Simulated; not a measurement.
**Ladder of methods for the formation enthalpy of zinc-blende CuCl**

Reference value: -0.711 eV/atom (measured, 298 K, copied from a table, unchecked, no zero-point or thermal correction; as tabulated in the CRC Handbook).

```csv
level (code),value (eV/atom)
LDA,[?]
PBE,-0.407
PBEsol,-0.416
PBE-D3(BJ),-0.388
PBE-D4,-0.408
rVV10,[?]
HSE06,-0.656
```

Task: Complete the blanks.

Result: 
- LDA, value (eV/atom): -0.542
- rVV10, value (eV/atom): -0.530

Differences against the reference: LDA +0.169 eV/atom, PBE +0.304 eV/atom, PBEsol +0.295 eV/atom, PBE-D3(BJ) +0.323 eV/atom, PBE-D4 +0.303 eV/atom, rVV10 +0.181 eV/atom, HSE06 +0.055 eV/atom.

The best agreement in this table is that of HSE06 (+0.055 eV/atom). PBE-D3(BJ) (+0.323 eV/atom) lies farthest from it. Within 0.2 eV/atom: LDA, rVV10, HSE06. The lowest first-principles rung that does so: DFT without exact exchange (LDA, rVV10). All 7 levels lie above the reference.

The measured value isn't corrected to a static lattice, so vibrations enter the comparison.  HSE06: hybrids on metals are sensitive to the k mesh and can open a false gap. Each level is taken at its own relaxed cell. The program's density-functional and Hartree–Fock values are scalar-relativistic unless marked +SOC, with PAW data made under PBE.

Differences are worked out from the printed values.
